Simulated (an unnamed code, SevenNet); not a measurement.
Lattice constant a of HgS (P3₂21, No. 154) at several levels of theory

No measured value is used here.

```
level (code)              value (Å)
------------------------  ---------
SevenNet-l3i5 (SevenNet)      4.415
LDA (unnamed code)                  4.036
PBE (unnamed code)                  4.464
PBEsol (unnamed code)               4.139
PBE-D3(BJ) (unnamed code)           4.162
PBE-D4 (unnamed code)               4.165
HSE06 (unnamed code)                4.406
```

Density-functional levels without +SOC have no spin–orbit coupling. PBE: the cell's volume is over a tenth larger than the published one, as PBE lacks the dispersion that helps to hold the Hg–S chains of cinnabar together; adding D3(BJ) brings a down to 4.162 Å. Cutoffs and k meshes differ between the levels. The unnamed code's density-functional and Hartree–Fock values are scalar-relativistic unless marked +SOC, with PAW data made under PBE.

Machine-learned potentials (SevenNet-l3i5) are trained on DFT data, which may include these solids.

The unnamed code is a program for electronic structure.
